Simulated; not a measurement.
Coupled-cluster diagnostics for the cluster C₅⁺.

Geometry of the doublet (PBE-D4/def2-SVP):

| atom | x (Å) | y (Å) | z (Å) |
| --- | --- | --- | --- |
| C1 | 0.520 | 0.634 | -1.145 |
| C2 | 0.172 | -0.736 | 0.752 |
| C3 | 0.349 | -0.663 | -0.760 |
| C4 | -0.227 | 0.672 | 0.012 |
| C5 | -0.814 | 0.093 | 1.141 |

Correlated methods freeze 5 core orbitals. In CCSD on the charge 1 doublet the largest single amplitude is 0.16, so its Hartree–Fock determinant may place the open shell otherwise than the density functionals do. Another isomer (doublet) lies 1.49 eV lower at PBE0-D4/def2-TZVP; other spin states weren't run for this one.

Task: Estimate the CCSD(T) correlation energy, the shares of MP2 and (T), T1 and the reference's ⟨S²⟩ for: charge 1, doublet, own geometry in def2-TZVPP; and the rough time on 4 threads of Arm Neoverse V2 on a shared host.

Result: 
```csv
state,basis,correlation (eV),MP2 share (%),(T) share (%),T1,⟨S²⟩ (pure),wall time,remarks
"charge 1, doublet, own geometry",def2-TZVPP,-19.430,88.2,7.4,0.065,2.05 (0.75),51 s,"flagged by the program, large T1 (0.065), spin-contaminated (⟨S²⟩ 2.05)"
```
Customary marks for T1 are 0.02 (closed shells), 0.045 (open shells) and about 0.05 (3d metals). T1 exceeds 0.02 in 1 of 1 rows and 0.045 in 1; the higher it lies, the less the single-reference result can be trusted.
